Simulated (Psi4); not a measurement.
# C2H6Si (SMILES CC[SiH]): HSE06/cc-pVDZ, part 2 of 2

Psi4 1.11.

## 3. The triplet

Contents of input.json:

```json
{
  "schema_name": "qcschema_input",
  "schema_version": 1,
  "molecule": {
    "schema_name": "qcschema_molecule",
    "schema_version": 2,
    "symbols": ["C", "C", "Si", "H", "H", "H", "H", "H", "H"],
    "geometry": [-1.12174143, 0.93654827, -1.06334889, 0.80011004, -1.06542759, -0.30027748, 2.78753501, -0.67784476, 2.64315993, -2.28448991, 0.32711159, -2.66016747, -0.18519316, 2.68908028, -1.62610933, -2.37803136, 1.39140535, 0.50928119, 1.98610216, -1.63423515, -1.89785195, -0.19464179, -2.83024282, 0.25208947, 0.75796915, 0.77592155, 4.11072124],
    "molecular_charge": 0,
    "molecular_multiplicity": 3,
    "fix_symmetry": "c1"
  },
  "driver": "energy",
  "model": {
    "method": "hse06",
    "basis": "cc-pVDZ"
  },
  "keywords": {
    "reference": "uks",
    "puream": true,
    "e_convergence": 1e-09,
    "d_convergence": 1e-08,
    "scf_type": "pk",
    "dft_radial_points": 99,
    "dft_spherical_points": 590,
    "maxiter": 100,
    "scf_properties": ["LOWDIN_CHARGES", "MULLIKEN_CHARGES", "DIPOLE"]
  }
}
```

Launch:

```console
$ psi4 --qcschema input.json -n 1 --memory 2200MB
```

stdout:

```text
Psi4 1.11 release

   => Loading Basis Set <=

    Name: CC-PVDZ
    Role: ORBITAL
    Keyword: BASIS

         ---------------------------------------------------------
                                   SCF
                              UKS Reference
                        1 Threads,   2098 MiB Core
         ---------------------------------------------------------

  ==> Geometry <==

    Molecular point group: c1
    Full point group: C1

    Geometry (in Bohr), charge = 0, multiplicity = 3:

       Center              X                  Y                   Z               Mass
    ------------   -----------------  -----------------  -----------------  -----------------
         C           -2.359349471611     1.277544058126    -2.032978537878    12.000000000000
         C           -0.437498001611    -0.724431801874    -1.269907127878    12.000000000000
         SI           1.549926968389    -0.336848971874     1.673530282122    27.976926534650
         H           -3.522097951611     0.668107378126    -3.629797117878     1.007825032230
         H           -1.422801201611     3.030076068126    -2.595738977878     1.007825032230
         H           -3.615639401611     1.732401138126    -0.460348457878     1.007825032230
         H            0.748494118389    -1.293239361874    -2.867481597878     1.007825032230
         H           -1.432249831611    -2.489247031874    -0.717540177878     1.007825032230
         H           -0.479638891611     1.116917338126     3.141091592122     1.007825032230

  Running in c1 symmetry.

  Rotational constants: A =      1.01408  B =      0.16833  C =      0.15381 [cm^-1]
  Rotational constants: A =  30401.27515  B =   5046.36018  C =   4611.11143 [MHz]
  Nuclear repulsion =   95.800476543848518

  Charge       = 0
  Multiplicity = 3
  Electrons    = 32
  Nalpha       = 17
  Nbeta        = 15

  ==> Algorithm <==

  SCF Algorithm Type is PK.
  DIIS enabled.
  MOM disabled.
  Fractional occupation disabled.
  Guess Type is SAD.
  Energy threshold   = 1.00e-09
  Density threshold  = 1.00e-08
  Integral threshold = 1.00e-12

  ==> Primary Basis <==

  Basis Set: CC-PVDZ
    Blend: CC-PVDZ
    Number of shells: 38
    Number of basis functions: 76
    Number of Cartesian functions: 79
    Spherical Harmonics?: true
    Max angular momentum: 2

  ==> DFT Potential <==

   => LibXC <=

    Version 7.1.2

   => Composite Functional: HSE06 <=

    HSE06 Hyb-GGA Exchange-Correlation Functional

    Deriv               =              1
    GGA                 =           TRUE
    Meta                =          FALSE

    Exchange Hybrid     =           TRUE
    MP2 Hybrid          =          FALSE

   => Exchange Functionals <=

    1.0000   short-range part of the PBE (default w=0 gives PBEh) [omega = 0.1100]
    -0.2500   short-range part of the PBE (default w=0 gives PBEh) [omega = 0.1100]

   => Exact (HF) Exchange <=

    -0.2500            HF,LR [omega = 0.1100]
    0.2500               HF

   => Correlation Functionals <=

    1.0000   Perdew, Burke & Ernzerhof

   => LibXC Density Thresholds  <==

    XC_HYB_GGA_XC_HSE06:  1.00E-15

   => Molecular Quadrature <=

    Radial Scheme          =       TREUTLER
    Pruning Scheme         =           NONE
    Nuclear Scheme         =       TREUTLER

    Blocking Scheme        =         OCTREE
    BS radius alpha        =              1
    Pruning alpha          =              1
    Radial Points          =             99
    Spherical Points       =            590
    Total Points           =         496572
    Total Blocks           =           3538
    Max Points             =            256
    Max Functions          =             76
    Weights Tolerance      =       1.00E-15

  ==> Integral Setup <==

  Using in-core PK algorithm.
   Calculation information:
      Number of atoms:                   9
      Number of AO shells:              38
      Number of primitives:            124
      Number of atomic orbitals:        79
      Number of basis functions:        76

      Integral cutoff                 1.00e-12
      Number of threads:                 1

  Performing in-core PK
  Using 12846603 doubles for integral storage.
  We computed 274726 shell quartets total.
  Whereas there are 274911 unique shell quartets.

  Computing range-separated integrals for PK
  We computed 274726 wK shell quartets total.
  Whereas there are 274911 wK unique shell quartets.

  ==> DiskJK: Disk-Based J/K Matrices <==

    J tasked:                  Yes
    K tasked:                  Yes
    wK tasked:                 Yes
    Omega:               1.100E-01
    Memory [MiB]:              506
    Schwarz Cutoff:          1E-12

  Cached 100.0% of DFT collocation blocks in 1.042 [GiB].

  Minimum eigenvalue in the overlap matrix is 6.6328202788E-03.
  Reciprocal condition number of the overlap matrix is 1.1662899309E-03.
    Using symmetric orthogonalization.

  ==> Pre-Iterations <==

  SCF Guess: Superposition of Atomic Densities via on-the-fly atomic UHF (no occupation information).

   -------------------------
    Irrep   Nso     Nmo
   -------------------------
     A         76      76
   -------------------------
    Total      76      76
   -------------------------

  ==> Iterations <==

                        Total Energy        Delta E     RMS |[F,P]|

   @UKS iter SAD:  -368.50729385139408   -3.68507e+02   0.00000e+00
   @UKS iter   1:  -368.67266131412981   -1.65367e-01   9.91207e-03 DIIS/ADIIS
   @UKS iter   2:  -368.07034107147416    6.02320e-01   1.54600e-02 DIIS/ADIIS
   @UKS iter   3:  -368.99218610398810   -9.21845e-01   1.25867e-03 DIIS/ADIIS
   @UKS iter   4:  -368.99860882941232   -6.42273e-03   6.24026e-04 DIIS/ADIIS
   @UKS iter   5:  -369.00003770310894   -1.42887e-03   1.77512e-04 DIIS/ADIIS
   @UKS iter   6:  -369.00013640438578   -9.87013e-05   4.89075e-05 DIIS
   @UKS iter   7:  -369.00014659557343   -1.01912e-05   1.14836e-05 DIIS
   @UKS iter   8:  -369.00014780774313   -1.21217e-06   4.25559e-06 DIIS
   @UKS iter   9:  -369.00014798575211   -1.78009e-07   2.03969e-06 DIIS
   @UKS iter  10:  -369.00014801971355   -3.39614e-08   6.45791e-07 DIIS
   @UKS iter  11:  -369.00014802274256   -3.02902e-09   1.32521e-07 DIIS
   @UKS iter  12:  -369.00014802287780   -1.35230e-10   3.10136e-08 DIIS
   @UKS iter  13:  -369.00014802288359   -5.79803e-12   1.11371e-08 DIIS
   @UKS iter  14:  -369.00014802288530   -1.70530e-12   3.66509e-09 DIIS
  Energy and wave function converged.

  ==> Post-Iterations <==

   Electrons on quadrature grid:
      Nalpha   =   16.9999975542 ; deviation = -2.446e-06
      Nbeta    =   14.9999984272 ; deviation = -1.573e-06
      Ntotal   =   31.9999959814 ; deviation = -4.019e-06

   @Spin Contamination Metric:   2.425281108E-03
   @S^2 Expected:                2.000000000E+00
   @S^2 Observed:                2.002425281E+00
   @S   Expected:                1.000000000E+00
   @S   Observed:                1.000000000E+00

    Orbital Energies [Eh]
    ---------------------

    Alpha Occupied:

       1A    -66.262314     2A    -10.224411     3A    -10.219896
       4A     -5.325654     5A     -3.661443     6A     -3.661064
       7A     -3.656229     8A     -0.772185     9A     -0.633673
      10A     -0.497511    11A     -0.443471    12A     -0.412799
      13A     -0.379791    14A     -0.349691    15A     -0.300629
      16A     -0.262662    17A     -0.169480

    Alpha Virtual:

      18A      0.009862    19A      0.061182    20A      0.080377
      21A      0.108413    22A      0.111865    23A      0.141157
      24A      0.147702    25A      0.196930    26A      0.266019
      27A      0.295289    28A      0.304277    29A      0.315291
      30A      0.332061    31A      0.334081    32A      0.357380
      33A      0.425606    34A      0.446576    35A      0.480243
      36A      0.509743    37A      0.581778    38A      0.624618
      39A      0.630974    40A      0.646355    41A      0.655690
      42A      0.672585    43A      0.676503    44A      0.705996
      45A      0.743205    46A      0.822911    47A      0.963748
      48A      1.020208    49A      1.089089    50A      1.202249
      51A      1.295755    52A      1.382284    53A      1.416751
      54A      1.420633    55A      1.444824    56A      1.557967
      57A      1.585812    58A      1.606811    59A      1.633501
      60A      1.668874    61A      1.686777    62A      1.700876
      63A      1.712032    64A      1.803203    65A      1.886472
      66A      1.949766    67A      1.997886    68A      2.033022
      69A      2.131630    70A      2.211158    71A      2.239180
      72A      2.428256    73A      2.467171    74A      2.512808
      75A      2.534889    76A      2.607519

    Beta Occupied:

       1A    -66.255962     2A    -10.222417     3A    -10.219229
       4A     -5.316557     5A     -3.651226     6A     -3.649017
       7A     -3.646131     8A     -0.766556     9A     -0.626107
      10A     -0.464107    11A     -0.435954    12A     -0.396933
      13A     -0.373213    14A     -0.345120    15A     -0.282998

    Beta Virtual:

      16A     -0.142713    17A     -0.050128    18A      0.044735
      19A      0.074947    20A      0.107419    21A      0.112372
      22A      0.122273    23A      0.149178    24A      0.153546
      25A      0.211074    26A      0.301529    27A      0.328861
      28A      0.355631    29A      0.359947    30A      0.367576
      31A      0.382719    32A      0.400836    33A      0.438549
      34A      0.478285    35A      0.493956    36A      0.541627
      37A      0.598513    38A      0.630241    39A      0.642413
      40A      0.650163    41A      0.664026    42A      0.679643
      43A      0.684858    44A      0.709403    45A      0.767554
      46A      0.850087    47A      0.970537    48A      1.030223
      49A      1.096887    50A      1.204721    51A      1.302308
      52A      1.385840    53A      1.421741    54A      1.437727
      55A      1.459203    56A      1.565132    57A      1.589933
      58A      1.609861    59A      1.635151    60A      1.671174
      61A      1.690238    62A      1.704070    63A      1.715209
      64A      1.806873    65A      1.900779    66A      1.954380
      67A      2.004486    68A      2.034780    69A      2.134113
      70A      2.213662    71A      2.241349    72A      2.429385
      73A      2.470729    74A      2.514357    75A      2.537129
      76A      2.610291

    Final Occupation by Irrep:
              A
    DOCC [    15 ]
    SOCC [     2 ]
    NA   [    17 ]
    NB   [    15 ]

  @UKS Final Energy:  -369.00014802288530

   => Energetics <=

    Nuclear Repulsion Energy =             95.8004765438485180
    One-Electron Energy =                -697.0387611161499990
    Two-Electron Energy =                 258.2838618926418803
    DFT Exchange-Correlation Energy =     -26.0457253432257012
    Empirical Dispersion Energy =           0.0000000000000000
    VV10 Nonlocal Energy =                  0.0000000000000000
    Total Energy =                       -369.0001480228852984

  UHF NO Occupations:
  HONO-2 :   15  A 1.9991348
  HONO-1 :   16  A 1.0000000
  HONO-0 :   17  A 1.0000000
  LUNO+0 :   18  A 0.0008652
  LUNO+1 :   19  A 0.0002400
  LUNO+2 :   20  A 0.0000579
  LUNO+3 :   21  A 0.0000308

Computation Completed

Properties will be evaluated at   0.000000,   0.000000,   0.000000 [a0]

Properties computed using the SCF density matrix

 Multipole Moments:

 ------------------------------------------------------------------------------------
     Multipole            Electronic (a.u.)      Nuclear  (a.u.)        Total (a.u.)
 ------------------------------------------------------------------------------------

 L = 1.  Multiply by 2.5417464519 to convert [e a0] to [Debye]
 Dipole X            :          4.7123371           -4.8060404           -0.0937034
 Dipole Y            :         -1.5348589            1.3678035           -0.1670554
 Dipole Z            :          3.1693347           -3.5177048           -0.3483701
 Magnitude           :                                                    0.3975544

 ------------------------------------------------------------------------------------
  Mulliken Charges: (a.u.)
   Center  Symbol    Alpha    Beta     Spin     Total
       1     C     3.04494  3.02788  0.01706 -0.07281
       2     C     3.14750  3.07829  0.06921 -0.22579
       3    SI     7.89645  6.06941  1.82705  0.03414
       4     H     0.48203  0.46529  0.01674  0.05268
       5     H     0.47395  0.47152  0.00243  0.05453
       6     H     0.47332  0.47472 -0.00141  0.05196
       7     H     0.47062  0.47286 -0.00224  0.05652
       8     H     0.46833  0.45310  0.01523  0.07858
       9     H     0.54287  0.48694  0.05593 -0.02981

   Total alpha = 17.00000, Total beta = 15.00000, Total charge = -0.00000

  Lowdin Charges: (a.u.)
   Center  Symbol    Alpha    Beta     Spin     Total
       1     C     3.05170  3.02556  0.02614 -0.07726
       2     C     3.14065  3.05327  0.08737 -0.19392
       3    SI     7.82721  6.04037  1.78684  0.13242
       4     H     0.48661  0.47513  0.01147  0.03826
       5     H     0.48360  0.48093  0.00267  0.03547
       6     H     0.48315  0.48233  0.00082  0.03451
       7     H     0.48377  0.48182  0.00195  0.03441
       8     H     0.48868  0.46222  0.02646  0.04909
       9     H     0.55463  0.49836  0.05627 -0.05298

  Total alpha = 17.00000, Total beta = 15.00000, Total charge = -0.00000

	total time  =         41 seconds =       0.68 minutes

    Psi4 run time: 0:00:41.10
```

The result, in JSON:

```text
{
 "driver": "energy",
 "model": {
  "method": "hse06",
  "basis": "cc-pVDZ"
 },
 "success": true,
 "return_result": -369.0001480228853,
 "properties": {
  "calcinfo_nbasis": 76,
  "calcinfo_nmo": 76,
  "calcinfo_nalpha": 17,
  "calcinfo_nbeta": 15,
  "calcinfo_natom": 9,
  "nuclear_repulsion_energy": 95.80047654384852,
  "return_energy": -369.0001480228853,
  "scf_one_electron_energy": -697.03876111615,
  "scf_two_electron_energy": 258.2838618926419,
  "scf_xc_energy": -26.0457253432257,
  "scf_dipole_moment": [-0.09370338834188541, -0.1670553947646891, -0.3483700750172902],
  "scf_total_energy": -369.0001480228853,
  "scf_iterations": 14
 }
}
```

Run time: 42 s. Hardware: 1 thread of Intel Xeon 6975P-C (Granite Rapids), shared host; peak memory 1.5 GiB.

## 4. What came out

What follows sums up all 2 parts.

At HSE06/cc-pVDZ:

| quantity | value |
| --- | --- |
| singlet: total energy | -369.04267 Eh |
| singlet: dipole moment | 1.30 D |
| singlet: HOMO energy | -5.77 eV |
| singlet: LUMO energy | -2.79 eV |
| singlet: HOMO–LUMO gap | 2.98 eV |
| triplet: total energy | -369.00015 Eh |
| triplet: dipole moment | 1.01 D |
| triplet: HOMO energy (highest over α and β) | -4.61 eV |
| triplet: LUMO energy (lowest over α and β) | -3.88 eV |
| triplet: ⟨S²⟩ | 2.002 |
| vertical energy of the triplet above the singlet | 1.157 eV |

**Reading.** At this shape the triplet lies 1.16 eV (27 kcal/mol) above the singlet.
